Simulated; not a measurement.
System: rock-salt CsF. Method: PBE0 (PAW).

Numerical settings: plane-wave cutoff 460 eV, 8×8×8 k mesh, Fermi–Dirac smearing 0.01 eV, scalar-relativistic PAW data made under PBE.

Response to compression and expansion:

```csv
V (Å³/atom),P (GPa),direct gap at Γ (eV),smallest gap on the k mesh (eV)
26.544,1.20,8.560,8.094
27.125,0.61,8.445,8.015
27.708,0.09,8.333,7.938
28.516,-0.52,8.186,7.835
29.211,-0.97,8.065,7.749
```

The fundamental gap (7.92 eV at the equilibrium volume, on the SCF mesh) lies elsewhere than Γ–Γ.

Spin–orbit coupling is not included.

The program is a quantum-chemistry and plane-wave code.
